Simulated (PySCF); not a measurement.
## Partners of dinitrogen

Gas-phase complexes of dinitrogen, each in one structure from a short search with a few starts, optimised by PBE0-D3(BJ)/def2-TZVPD; other ways of binding may lie lower. Energies in kcal/mol, wB97M-D3(BJ)/def2-TZVPD, counterpoise-corrected (PySCF): interaction is complex less parts frozen as they stand in it, binding adds what it costs to deform them. Contacts are written partner···dinitrogen; electrostatic, Pauli and orbital are terms of the uncorrected same energy, whose rest is dispersion or correlation.

6 other partners are left out, for which the search missed the form known or expected to bind best.

Frequency runs check only 2 of the 5 structures; an imaginary mode is left, so that the point isn't a minimum, in the complex with hydrogen sulfide (28i cm⁻¹). 2 further partners within 0.25 kcal/mol of a listed one are not ranked.

Task: Order these partners of dinitrogen by binding energy, strongest first: hydrogen fluoride, hydrogen sulfide, methanol, carbon dioxide, formic acid.

Result: hydrogen fluoride (-2.2), formic acid (-1.8), methanol (-1.2), carbon dioxide (-0.8), hydrogen sulfide (-0.5).
```csv
partner,contact,distance (Å),binding,interaction,electrostatic,Pauli,orbital
hydrogen fluoride,H···N,2.05,-2.2,-2.2,-3.2,3.7,-2.3
formic acid,H···N,2.20,-1.8,-1.8,-2.7,3.1,-1.5
methanol,H···N,2.36,-1.2,-1.2,-1.5,1.5,-0.7
carbon dioxide,C···N,3.19,-0.8,-0.9,-0.8,0.7,-0.2
hydrogen sulfide,H···N,2.92,-0.5,-0.5,-0.5,0.6,-0.2
```

Cost: 9 timed runs behind this (inputs of 4 to 8 atoms) took 6 s to 3.5 min of wall time each (median 27 s), on one thread of various AMD EPYC, Arm Neoverse and Intel Xeon processors. The hosts were shared with other jobs, which can slow a run.
